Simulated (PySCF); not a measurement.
Isomers of [C4H11P2]+.

All values: PBE0/pcSseg-1 (PySCF) at GFN2-xTB geometries, gas phase, one conformer each.

Problem. Rank by the lowest IAO charge on any atom, lowest value first.
A. `[CH2:1]=[CH:2][P@@H+:3]([PH2:4])[CH2:5][CH3:6]` (charge +1) with C1–C2–P3–P4 110°, C2–P3–P4–H -39° and 55°, C2–P3–C5–C6 -179°
B. `[CH2:1]=[CH:2][CH2:3][P@H+:4]([CH3:5])[PH2:6]` (charge +1) with C1–C2–C3–P4 114°, C2–C3–P4–C5 -61°, C3–P4–P6–H -72° and -166°
C. `[CH2:1]1[CH2:2][PH2+:3][CH2:4][CH2:5][PH:6]1` (charge +1) with P6–C1–C2–P3 -61°, C1–C2–P3–C4 54°, C2–P3–C4–C5 -54°, P3–C4–C5–P6 61°
D. `[CH2:1]=[C:2]([CH3:3])[PH2+:4][CH2:5][PH2:6]` (charge +1) with C1–C2–P4–C5 105°, C2–P4–C5–P6 -63°, P4–C5–P6–H 178° and -88°

Solution. D (-0.647 e), B (-0.631 e), C (-0.462 e), A (-0.445 e).

Problem. Rank by the highest Hirshfeld charge on any atom, highest value first.
A. `[CH2:1]1[CH2:2][PH2+:3][CH2:4][CH2:5][PH:6]1` (charge +1) with P6–C1–C2–P3 -61°, C1–C2–P3–C4 54°, C2–P3–C4–C5 -54°, P3–C4–C5–P6 61°
B. `[CH2:1]=[CH:2][P@@H+:3]([PH2:4])[CH2:5][CH3:6]` (charge +1) with C1–C2–P3–P4 110°, C2–P3–P4–H -39° and 55°, C2–P3–C5–C6 -179°
C. `[CH2:1]=[C:2]([CH3:3])[PH2+:4][CH2:5][PH2:6]` (charge +1) with C1–C2–P4–C5 105°, C2–P4–C5–P6 -63°, P4–C5–P6–H 178° and -88°

Solution. A (+0.480 e), C (+0.452 e), B (+0.396 e).

All values together:

```
         SMILES  HOMO (eV)  LUMO (eV)  lowest IAO charge (e)  highest IAO charge (e)  lowest Hirshfeld charge (e)  highest Hirshfeld charge (e)
 C=C(C)[PH2+]CP     -11.81      -5.47             -0.647 (C)              +0.915 (P)                   -0.125 (C)                    +0.452 (P)
  C1C[PH2+]CCP1     -11.14      -4.36             -0.462 (C)              +0.916 (P)                   -0.101 (C)                    +0.480 (P)
C=C[P@@H+](P)CC     -12.57      -5.72             -0.445 (C)              +0.827 (P)                   -0.101 (C)                    +0.396 (P)
 C=CC[P@H+](C)P     -11.87      -5.33             -0.631 (C)              +0.832 (P)                   -0.124 (C)                    +0.404 (P)
```

Conformers: `[CH2:1]=[C:2]([CH3:3])[PH2+:4][CH2:5][PH2:6]` (charge +1) with C1–C2–P4–C5 105°, C2–P4–C5–P6 -63°, P4–C5–P6–H 178° and -88°; `[CH2:1]1[CH2:2][PH2+:3][CH2:4][CH2:5][PH:6]1` (charge +1) with P6–C1–C2–P3 -61°, C1–C2–P3–C4 54°, C2–P3–C4–C5 -54°, P3–C4–C5–P6 61°; `[CH2:1]=[CH:2][P@@H+:3]([PH2:4])[CH2:5][CH3:6]` (charge +1) with C1–C2–P3–P4 110°, C2–P3–P4–H -39° and 55°, C2–P3–C5–C6 -179°; `[CH2:1]=[CH:2][CH2:3][P@H+:4]([CH3:5])[PH2:6]` (charge +1) with C1–C2–C3–P4 114°, C2–C3–P4–C5 -61°, C3–P4–P6–H -72° and -166°.

Timing: 4 timed runs behind this (PBE0/pcSseg-1 NMR shielding; inputs of 17 atoms) took 23 to 60 s of wall time each, on one thread of Arm Neoverse N1 or Arm Neoverse V1 (where recorded). Some hosts were shared with other jobs, which can slow a run.
